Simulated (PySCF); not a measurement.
Question: What does the PBE0-D3(BJ)/def2-SVP structure of InChI=1S/C3H6S2/c1-3(5)2-4/h4H,2H2,1H3 look like in three dimensions?

Answer: 
```xyz
11
C3H6S2 angstrom
C     -1.4495   -0.0998   -0.1983
C     -0.2876   -0.1547    0.7402
S     -0.4299   -0.0046    2.3549
C      1.0629   -0.3412    0.1078
S      1.6184    1.1979   -0.7034
H     -1.2407    0.6101   -1.0148
H     -1.5907   -1.0915   -0.6631
H     -2.3713    0.1842    0.3221
H      1.8017   -0.6664    0.8511
H      1.0178   -1.0818   -0.7075
H      1.6340    1.9357    0.4281
```

Orientation and origin are arbitrary. Atoms count from 1 in this order. Of the pairs four or more bonds apart, S5···H6 is among the closest relative to their van der Waals radii: 2.94 Å, 98 % of the sum of Bondi's values. The C–S distances run from 1.628 Å (C2=S3, drawn double) to 1.826 Å (C4–S5, drawn single), a spread of 0.198 Å.

Bonds between heavy atoms (Å): C1–C2 1.495, C2=S3 1.628, C2–C4 1.503, C4–S5 1.826.

Theory: PySCF, PBE0-D3(BJ)/def2-SVP geometry optimisation, gas phase.

Point group: C1 (no symmetry element, even within 0.4 Å). No PBE0-D3(BJ)/def2-SVP frequencies stand behind this structure, so it isn't proved a minimum. The numbers are those of one conformer (C1–C2–C4–S5 74°, C2–C4–S5–H 62°).

Run time: the PBE0-D3(BJ)/def2-SVP geometry optimisation behind this (11 atoms in its input) took 17 s (wall time) on one thread (processor not recorded).
